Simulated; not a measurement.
## Nudged elastic band run: CH₄NO

input.yaml

```yaml
crystal:
  periodic: [false, false, false]
  atoms:
    - { symbol: H, position_ang: [-0.126092, 0.064256, -0.548843] }
    - { symbol: C, position_ang: [-0.388519, -0.099185, -1.623296] }
    - { symbol: O, position_ang: [-0.201131, -1.139218, -2.191246] }
    - { symbol: "N", position_ang: [0.4314, 0.278236, 1.773267] }
    - { symbol: H, position_ang: [-0.845497, 0.783781, -2.14477] }
    - { symbol: H, position_ang: [0.003128, 0.541816, 2.675197] }
    - { symbol: H, position_ang: [1.126812, -0.429687, 2.059593] }
magnetization:
  spin_polarized: true
  initial_magnetization: 1
basis:
  gaussian: { orbitals: def2-SVP }
hamiltonian:
  xc: pbe0
neb:
  order_check: false
  images: 9
  f_tol: 0.05
  max_iterations: 60
  final_atoms:
    - { symbol: H, position_ang: [0.99126744, 0.78345567, 0.64939763] }
    - { symbol: C, position_ang: [-0.24966386, -0.10069035, -1.49547568] }
    - { symbol: O, position_ang: [-0.24033643, -1.25467438, -1.70955468] }
    - { symbol: "N", position_ang: [0.52909657, 0.27083234, 1.39846591] }
    - { symbol: H, position_ang: [-1.18763565, 0.52253921, -1.35576027] }
    - { symbol: H, position_ang: [-0.46251014, 0.49524673, 1.34500134] }
    - { symbol: H, position_ang: [0.61988306, -0.71671021, 1.16782775] }
  initial_path:
    images:
      - { positions_ang: [[-0.126092, 0.064256, -0.548843], [-0.388519, -0.099185, -1.623296], [-0.201131, -1.139218, -2.191246], [0.4314, 0.278236, 1.773267], [-0.845497, 0.783781, -2.14477], [0.003128, 0.541816, 2.675197], [1.126812, -0.429687, 2.059593]] }
      - { positions_ang: [[-0.04521634, 0.07127964, -0.43704472], [-0.37041895, -0.09618059, -1.54833677], [-0.15414276, -1.10312125, -2.14687426], [0.47164792, 0.27176804, 1.67735596], [-0.8951748, 0.75664334, -2.00592316], [-0.02823911, 0.58311541, 2.47905134], [1.02164504, -0.48350559, 1.98167361]] }
      - { positions_ang: [[0.03565932, 0.07830327, -0.32524644], [-0.3523189, -0.09317617, -1.47337754], [-0.10715452, -1.0670245, -2.10250252], [0.51189583, 0.26530008, 1.58144493], [-0.94485261, 0.72950568, -1.86707632], [-0.05960622, 0.62441482, 2.28290567], [0.91647809, -0.53732418, 1.90375423]] }
      - { positions_ang: [[0.11653498, 0.08532691, -0.21344816], [-0.33421885, -0.09017176, -1.39841832], [-0.06016627, -1.03092775, -2.05813078], [0.55214375, 0.25883212, 1.48553389], [-0.99453041, 0.70236802, -1.72822948], [-0.09097333, 0.66571423, 2.08676001], [0.81131113, -0.59114276, 1.82583484]] }
      - { positions_ang: [[0.19741064, 0.09235055, -0.10164988], [-0.3161188, -0.08716734, -1.32345909], [-0.01317803, -0.994831, -2.01375905], [0.59239167, 0.25236415, 1.38962286], [-1.04420822, 0.67523036, -1.58938264], [-0.12234044, 0.70701363, 1.89061435], [0.70614417, -0.64496135, 1.74791545]] }
      - { positions_ang: [[0.2782863, 0.09937418, 0.0101484], [-0.29801874, -0.08416293, -1.24849986], [0.03381021, -0.95873425, -1.96938731], [0.63263959, 0.24589619, 1.29371182], [-1.09388602, 0.6480927, -1.4505358], [-0.15370755, 0.74831304, 1.69446869], [0.60097722, -0.69877994, 1.66999606]] }
      - { positions_ang: [[0.42088253, 0.23619048, 0.13799824], [-0.28834777, -0.08746841, -1.29789502], [-0.02101912, -1.01792228, -1.91742078], [0.61193098, 0.25088342, 1.31466264], [-1.11263595, 0.622982, -1.43158069], [-0.21546807, 0.69769978, 1.62457522], [0.60475839, -0.70236599, 1.5695624]] }
      - { positions_ang: [[0.56347876, 0.37300678, 0.26584809], [-0.27867679, -0.0907739, -1.34729019], [-0.07584844, -1.07711031, -1.86545426], [0.59122238, 0.25587065, 1.33561346], [-1.13138587, 0.5978713, -1.41262559], [-0.27722859, 0.64708652, 1.55468175], [0.60853955, -0.70595205, 1.46912874]] }
      - { positions_ang: [[0.70607499, 0.50982308, 0.39369794], [-0.26900581, -0.09407938, -1.39668535], [-0.13067777, -1.13629833, -1.81348773], [0.57051377, 0.26085788, 1.35656428], [-1.1501358, 0.5727606, -1.39367048], [-0.3389891, 0.59647325, 1.48478828], [0.61232072, -0.7095381, 1.36869508]] }
      - { positions_ang: [[0.84867122, 0.64663937, 0.52154778], [-0.25933484, -0.09738487, -1.44608052], [-0.1855071, -1.19548636, -1.7615212], [0.54980517, 0.26584511, 1.37751509], [-1.16888572, 0.5476499, -1.37471538], [-0.40074962, 0.54585999, 1.41489481], [0.61610189, -0.71312415, 1.26826142]] }
      - { positions_ang: [[0.99126744, 0.78345567, 0.64939763], [-0.24966386, -0.10069035, -1.49547568], [-0.24033643, -1.25467438, -1.70955468], [0.52909657, 0.27083234, 1.39846591], [-1.18763565, 0.52253921, -1.35576027], [-0.46251014, 0.49524673, 1.34500134], [0.61988306, -0.71671021, 1.16782775]] }
```

Launched with:

```bash
$ dft run input.yaml --threads 2 --pin off --max-ram 3072MiB --backend cpu --events-out ev --progress --plain --runs-dir out
```

Output, in part (warnings, iteration lines):

```
NEB end point (image 0): max|allowed force component| = 3.399e-3 eV/Å (the criterion of neb.relax_end_points is 1.000e-2)
NEB end point (image 10): max|allowed force component| = 1.576e-2 eV/Å (the criterion of neb.relax_end_points is 1.000e-2)
NEB iter   1: max|band force component| = 4.588e0 eV/Å  barrier→ = 0.5926 eV  barrier← = 1.3655 eV  Δτ_max = 0.1989 Å  (352 SCF iters)
NEB iter   2: max|band force component| = 2.794e0 eV/Å  barrier→ = 0.3614 eV  barrier← = 1.1343 eV  Δτ_max = 0.2000 Å  (354 SCF iters)
NEB iter   3: max|band force component| = 6.027e0 eV/Å  barrier→ = 0.7068 eV  barrier← = 1.4797 eV  Δτ_max = 0.1023 Å  (349 SCF iters)
NEB iter   4: max|band force component| = 1.545e0 eV/Å  barrier→ = 0.2334 eV  barrier← = 1.0063 eV  Δτ_max = 0.1633 Å  (320 SCF iters)
NEB iter   5: max|band force component| = 1.733e0 eV/Å  barrier→ = 0.1665 eV  barrier← = 0.9394 eV  Δτ_max = 0.0819 Å  (326 SCF iters)
NEB iter   6: max|band force component| = 1.167e0 eV/Å  barrier→ = 0.1230 eV  barrier← = 0.8959 eV  Δτ_max = 0.0812 Å  (320 SCF iters)
NEB iter   7: max|band force component| = 1.261e0 eV/Å  barrier→ = 0.1073 eV  barrier← = 0.8802 eV  Δτ_max = 0.0413 Å  (318 SCF iters)
NEB iter   8: max|band force component| = 5.516e-1 eV/Å  barrier→ = 0.1031 eV  barrier← = 0.8760 eV  Δτ_max = 0.0818 Å  (317 SCF iters)
NEB iter   9: max|band force component| = 2.912e-1 eV/Å  barrier→ = 0.1085 eV  barrier← = 0.8814 eV  CI = image 4  Δτ_max = 0.0810 Å  (315 SCF iters)
NEB iter  10: max|band force component| = 1.832e0 eV/Å  barrier→ = 0.1070 eV  barrier← = 0.8799 eV  CI = image 2  Δτ_max = 0.0410 Å  (316 SCF iters)
NEB iter  11: max|band force component| = 1.145e0 eV/Å  barrier→ = 0.1002 eV  barrier← = 0.8731 eV  CI = image 4  Δτ_max = 0.0808 Å  (316 SCF iters)
NEB iter  12: max|band force component| = 2.616e0 eV/Å  barrier→ = 0.1756 eV  barrier← = 0.9485 eV  CI = image 2  Δτ_max = 0.0411 Å  (314 SCF iters)
NEB iter  13: max|band force component| = 2.217e0 eV/Å  barrier→ = 0.1445 eV  barrier← = 0.9174 eV  CI = image 2  Δτ_max = 0.0832 Å  (317 SCF iters)
NEB iter  14: max|band force component| = 2.475e0 eV/Å  barrier→ = 0.1498 eV  barrier← = 0.9227 eV  CI = image 3  Δτ_max = 0.0411 Å  (318 SCF iters)
NEB iter  15: max|band force component| = 2.275e0 eV/Å  barrier→ = 0.1162 eV  barrier← = 0.8891 eV  CI = image 3  Δτ_max = 0.0826 Å  (300 SCF iters)
NEB iter  16: max|band force component| = 1.898e0 eV/Å  barrier→ = 0.1384 eV  barrier← = 0.9113 eV  CI = image 4  Δτ_max = 0.0822 Å  (319 SCF iters)
NEB iter  17: max|band force component| = 2.426e0 eV/Å  barrier→ = 0.2129 eV  barrier← = 0.9858 eV  CI = image 3  Δτ_max = 0.0412 Å  (313 SCF iters)
NEB iter  18: max|band force component| = 1.930e0 eV/Å  barrier→ = 0.1194 eV  barrier← = 0.8923 eV  CI = image 3  Δτ_max = 0.0815 Å  (313 SCF iters)
NEB iter  19: max|band force component| = 1.164e0 eV/Å  barrier→ = 0.1285 eV  barrier← = 0.9014 eV  CI = image 2  Δτ_max = 0.0816 Å  (319 SCF iters)
NEB iter  20: max|band force component| = 9.071e-1 eV/Å  barrier→ = 0.0882 eV  barrier← = 0.8611 eV  CI = image 2  Δτ_max = 0.1639 Å  (318 SCF iters)
NEB iter  21: max|band force component| = 4.714e-1 eV/Å  barrier→ = 0.0704 eV  barrier← = 0.8433 eV  CI = image 4  Δτ_max = 0.0694 Å  (320 SCF iters)
NEB iter  22: max|band force component| = 3.947e-1 eV/Å  barrier→ = 0.0736 eV  barrier← = 0.8465 eV  CI = image 4  Δτ_max = 0.1859 Å  (321 SCF iters)
NEB iter  23: max|band force component| = 3.705e0 eV/Å  barrier→ = 0.7926 eV  barrier← = 1.5655 eV  CI = image 1  Δτ_max = 0.0972 Å  (317 SCF iters)
NEB iter  24: max|band force component| = 2.632e0 eV/Å  barrier→ = 0.4536 eV  barrier← = 1.2265 eV  CI = image 1  Δτ_max = 0.0988 Å  (317 SCF iters)
NEB iter  25: max|band force component| = 2.301e0 eV/Å  barrier→ = 0.3518 eV  barrier← = 1.1247 eV  CI = image 1  Δτ_max = 0.0490 Å  (319 SCF iters)
NEB iter  26: max|band force component| = 2.421e0 eV/Å  barrier→ = 0.3183 eV  barrier← = 1.0912 eV  CI = image 1  Δτ_max = 0.0967 Å  (303 SCF iters)
NEB iter  27: max|band force component| = 2.339e0 eV/Å  barrier→ = 0.2625 eV  barrier← = 1.0354 eV  CI = image 1  Δτ_max = 0.1906 Å  (314 SCF iters)
NEB iter  28: max|band force component| = 2.097e0 eV/Å  barrier→ = 0.3928 eV  barrier← = 1.1657 eV  CI = image 4  Δτ_max = 0.1962 Å  (325 SCF iters)
NEB iter  29: max|band force component| = 6.394e0 eV/Å  barrier→ = 0.8521 eV  barrier← = 1.6250 eV  CI = image 1  Δτ_max = 0.0963 Å  (333 SCF iters)
NEB iter  30: max|band force component| = 3.915e0 eV/Å  barrier→ = 0.7019 eV  barrier← = 1.4748 eV  CI = image 1  Δτ_max = 0.1958 Å  (322 SCF iters)
NEB iter  31: max|band force component| = 3.366e0 eV/Å  barrier→ = 0.5407 eV  barrier← = 1.3136 eV  CI = image 2  Δτ_max = 0.1966 Å  (320 SCF iters)
NEB iter  32: max|band force component| = 3.657e0 eV/Å  barrier→ = 0.5550 eV  barrier← = 1.3279 eV  CI = image 3  Δτ_max = 0.0986 Å  (329 SCF iters)
NEB iter  33: max|band force component| = 2.316e0 eV/Å  barrier→ = 0.2188 eV  barrier← = 0.9917 eV  CI = image 2  Δτ_max = 0.0493 Å  (316 SCF iters)
NEB iter  34: max|band force component| = 2.602e0 eV/Å  barrier→ = 0.2304 eV  barrier← = 1.0033 eV  CI = image 2  Δτ_max = 0.0489 Å  (313 SCF iters)
NEB iter  35: max|band force component| = 2.627e0 eV/Å  barrier→ = 0.2196 eV  barrier← = 0.9925 eV  CI = image 2  Δτ_max = 0.0486 Å  (300 SCF iters)
NEB iter  36: max|band force component| = 2.494e0 eV/Å  barrier→ = 0.1847 eV  barrier← = 0.9576 eV  CI = image 2  Δτ_max = 0.0973 Å  (303 SCF iters)
NEB iter  37: max|band force component| = 1.968e0 eV/Å  barrier→ = 0.1102 eV  barrier← = 0.8831 eV  CI = image 2  Δτ_max = 0.1891 Å  (316 SCF iters)
NEB iter  38: max|band force component| = 1.787e0 eV/Å  barrier→ = 0.1658 eV  barrier← = 0.9387 eV  CI = image 5  Δτ_max = 0.1975 Å  (331 SCF iters)
NEB iter  39: max|band force component| = 2.880e0 eV/Å  barrier→ = 0.4489 eV  barrier← = 1.2218 eV  CI = image 4  Δτ_max = 0.0970 Å  (307 SCF iters)
NEB iter  40: max|band force component| = 2.838e0 eV/Å  barrier→ = 0.3297 eV  barrier← = 1.1026 eV  CI = image 5  Δτ_max = 0.0485 Å  (318 SCF iters)
NEB iter  41: max|band force component| = 2.014e0 eV/Å  barrier→ = 0.3442 eV  barrier← = 1.1171 eV  CI = image 5  Δτ_max = 0.0243 Å  (310 SCF iters)
NEB iter  42: max|band force component| = 1.836e0 eV/Å  barrier→ = 0.3004 eV  barrier← = 1.0733 eV  CI = image 5  Δτ_max = 0.0244 Å  (308 SCF iters)
NEB iter  43: max|band force component| = 1.659e0 eV/Å  barrier→ = 0.2600 eV  barrier← = 1.0329 eV  CI = image 5  Δτ_max = 0.0244 Å  (318 SCF iters)
NEB iter  44: max|band force component| = 1.533e0 eV/Å  barrier→ = 0.2341 eV  barrier← = 1.0070 eV  CI = image 5  Δτ_max = 0.0487 Å  (316 SCF iters)
NEB iter  45: max|band force component| = 1.725e0 eV/Å  barrier→ = 0.2156 eV  barrier← = 0.9885 eV  CI = image 5  Δτ_max = 0.0242 Å  (316 SCF iters)
NEB iter  46: max|band force component| = 1.317e0 eV/Å  barrier→ = 0.2048 eV  barrier← = 0.9777 eV  CI = image 5  Δτ_max = 0.0242 Å  (308 SCF iters)
NEB iter  47: max|band force component| = 1.243e0 eV/Å  barrier→ = 0.1887 eV  barrier← = 0.9616 eV  CI = image 5  Δτ_max = 0.0485 Å  (312 SCF iters)
NEB iter  48: max|band force component| = 1.063e0 eV/Å  barrier→ = 0.1628 eV  barrier← = 0.9357 eV  CI = image 5  Δτ_max = 0.0972 Å  (313 SCF iters)
NEB iter  49: max|band force component| = 6.166e-1 eV/Å  barrier→ = 0.1151 eV  barrier← = 0.8880 eV  CI = image 5  Δτ_max = 0.0837 Å  (314 SCF iters)
NEB iter  50: max|band force component| = 4.690e-1 eV/Å  barrier→ = 0.1006 eV  barrier← = 0.8735 eV  CI = image 5  Δτ_max = 0.1896 Å  (306 SCF iters)
NEB iter  51: max|band force component| = 9.937e0 eV/Å  barrier→ = 1.5314 eV  barrier← = 2.3043 eV  CI = image 2  Δτ_max = 0.0976 Å  (306 SCF iters)
NEB iter  52: max|band force component| = 4.543e0 eV/Å  barrier→ = 0.3231 eV  barrier← = 1.0960 eV  CI = image 2  Δτ_max = 0.1918 Å  (302 SCF iters)
NEB iter  53: max|band force component| = 2.169e0 eV/Å  barrier→ = 0.3712 eV  barrier← = 1.1441 eV  CI = image 5  Δτ_max = 0.1306 Å  (322 SCF iters)
NEB iter  54: max|band force component| = 1.050e0 eV/Å  barrier→ = 0.0934 eV  barrier← = 0.8663 eV  CI = image 5  Δτ_max = 0.0925 Å  (316 SCF iters)
NEB iter  55: max|band force component| = 4.570e-1 eV/Å  barrier→ = 0.0855 eV  barrier← = 0.8584 eV  CI = image 5  Δτ_max = 0.2000 Å  (311 SCF iters)
NEB iter  56: max|band force component| = 9.134e0 eV/Å  barrier→ = 1.4414 eV  barrier← = 2.2143 eV  CI = image 4  Δτ_max = 0.0942 Å  (307 SCF iters)
NEB iter  57: max|band force component| = 4.488e0 eV/Å  barrier→ = 0.4504 eV  barrier← = 1.2233 eV  CI = image 4  Δτ_max = 0.1891 Å  (311 SCF iters)
NEB iter  58: max|band force component| = 3.266e0 eV/Å  barrier→ = 0.2319 eV  barrier← = 1.0048 eV  CI = image 4  Δτ_max = 0.1854 Å  (309 SCF iters)
NEB iter  59: max|band force component| = 1.429e0 eV/Å  barrier→ = 0.0907 eV  barrier← = 0.8636 eV  CI = image 4  Δτ_max = 0.1957 Å  (322 SCF iters)
NEB iter  60: max|band force component| = 4.360e0 eV/Å  barrier→ = 0.3072 eV  barrier← = 1.0801 eV  CI = image 1  Δτ_max = 0.1013 Å  (317 SCF iters)
Error: NEB band did not converge after 60 iterations: max|band force component| = 4.36e0 eV/Å (threshold 5.0e-2); raise `neb.max_iterations` in a new run, which can start from the last band evaluated (`neb.initial_path`, with `crystal.atoms` and `neb.final_atoms` set to its first and last images), …
```

It did not converge within its limit. The band didn't meet its force threshold, so its energies are provisional: the largest band force was still 4.36 eV/Å, and over the last iterations the top moved between 0.09 and 0.31 eV.

Final band (atoms are numbered from 1 in the order of the input):

| image | path coordinate (Å) | energy (kJ/mol) | H1–C2 (Å) | H1–N4 (Å) |
| --- | --- | --- | --- | --- |
| 0 | 0.00 | 0.0 | 1.12 | 2.40 |
| 1 | 0.77 | 29.6 | 1.11 | 2.30 |
| 2 | 1.44 | 2.3 | 1.12 | 2.46 |
| 3 | 2.13 | 6.0 | 1.11 | 2.44 |
| 4 | 2.83 | 8.6 | 1.11 | 2.00 |
| 5 | 3.55 | 7.0 | 1.17 | 1.62 |
| 6 | 4.27 | -65.8 | 2.02 | 1.03 |
| 7 | 4.99 | -71.8 | 2.55 | 1.02 |
| 8 | 5.71 | -72.6 | 2.77 | 1.02 |
| 9 | 6.43 | -73.5 | 2.74 | 1.02 |
| 10 | 7.14 | -74.6 | 2.63 | 1.02 |

Run time: 11 min on 2 threads of Arm Neoverse V1 (shared host), peak memory 0.14 GiB.
